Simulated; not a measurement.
## How the surface energy of the (100) face (lowest termination tried) of rock-salt LiCl moves with the method

No measured value is used here.

```json
[
 {"level (code)": "PBE", "value (J/m²)": "[?]"},
 {"level (code)": "PBEsol", "value (J/m²)": "0.17"},
 {"level (code)": "r²SCAN", "value (J/m²)": "0.19"}
]
```

Question: Fill in the missing entries.

Answer: 
- PBE, value (J/m²): 0.12

Computed faces are unreconstructed. Each level is taken at its own relaxed cell. The program's density-functional and Hartree–Fock values are scalar-relativistic unless marked +SOC, with PAW data made under PBE.
